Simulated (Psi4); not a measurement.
Dimer: CH4 (SMILES C) (first 5 atoms) with CH4 (SMILES C); geometry from B3LYP-D3(BJ)/def2-TZVP, rigid monomers moved along the line of their centres of mass till C1···C6 is 5.15 Å.
(charge 0, multiplicity 1):
```xyz
10

C      0.0422    -0.1121     0.0652
H     -0.0644    -1.0933     0.5255
H      0.0789    -0.2194    -1.0181
H     -0.8074     0.5108     0.3411
H      0.9616     0.3540     0.4163
C     -0.0760     0.2018     5.2027
H     -0.2922     1.1652     4.7434
H     -0.8272    -0.5232     4.8928
H      0.9082    -0.1382     4.8835
H     -0.0925     0.3027     6.2871
```

These are SAPT0/jun-cc-pV(D+d)Z in Psi4 1.11 values and carry that method's errors.

**Question.** Which attractive term is largest, and how does the interaction split up?

**Answer.** electrostatics 0.00, exchange 0.00, induction 0.00, dispersion -0.07, total -0.06 kcal/mol; the largest attraction is dispersion.
